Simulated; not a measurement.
in.yaml

```yaml
crystal:
  periodic: [false, false, false]
  atoms:
    - {symbol: N, position_ang: [0.000900, -0.000508, -0.061418]}
    - {symbol: H, position_ang: [0.938253, -0.003626, 0.307841]}
    - {symbol: H, position_ang: [-0.434916, 0.850941, 0.256999]}
    - {symbol: H, position_ang: [-0.515838, -0.840259, 0.288651]}
basis:
  gaussian: {orbitals: 6-31G}
hamiltonian: {pseudopotentials: {relativity: scalar}}
correlation: {active_space: {window: {electrons: 2, orbitals: 6}}}
accuracy: high
scf: {lower_state_search: light}
output: {forces: true}
```

```sh
$ dft run in.yaml --threads 1 --pin off --events-out ev --progress --plain --max-ram 2393MiB
```

The program prints:

```
349 factors; integrals over basis functions are off by at most 3.9e-9 eV
mean field evaluation 1: about -1527.6027 eV, gradient 2.5e1 eV
mean field evaluation 2: about -1527.5998 eV, gradient 2.5e1 eV
mean field evaluation 4: about -1528.9601 eV, gradient 1.3e0 eV
mean field evaluation 8: about -1528.9656 eV, gradient 6.4e-4 eV
mean field -1528.96560020 eV, -56.1884494373 hartree, gradient 1.9e-8 eV, S^2 0.000000; 0 other end points of the search recorded, 0 dependent functions left out
reference -1528.96560020 eV, -56.1884494373 hartree; 5, 5 occupied and 10, 10 virtual orbitals, 349 factors
state -1529.57624420 eV, -56.2108901903 hartree
the orbitals are reached from a further start. From the first start the search ends at -1529.54810135 eV, -56.2098559598 hartree
the calculation of the forces begins
Total energy: -1529.57624420 eV, -56.2108901903 hartree
Relativity: scalar
Atom 0 at     0.000900    -0.000508    -0.061418 Å, force    -0.109064    -0.293419     1.269336 eV/Å
Atom 1 at     0.938253    -0.003626     0.307841 Å, force    -0.124870    -0.301850    -0.400536 eV/Å
Atom 2 at    -0.434916     0.850941     0.256999 Å, force    -0.251337    -0.377896    -0.367750 eV/Å
Atom 3 at    -0.515838    -0.840259     0.288651 Å, force     0.485271     0.973165    -0.501050 eV/Å
Dipole moment:     0.002532     0.024855     0.442482 e Å
```

Natural occupations: 1.9769 0.0207 0.0019 0.0003 0.0001 0.0001.

Forces (eV/Å):
```
N   -0.109 -0.293  1.269
H   -0.125 -0.302 -0.401
H   -0.251 -0.378 -0.368
H    0.485  0.973 -0.501
```

Ran on 1 thread of Intel Xeon, shared host: 0.57 s wall, 0.09 GiB peak host memory.
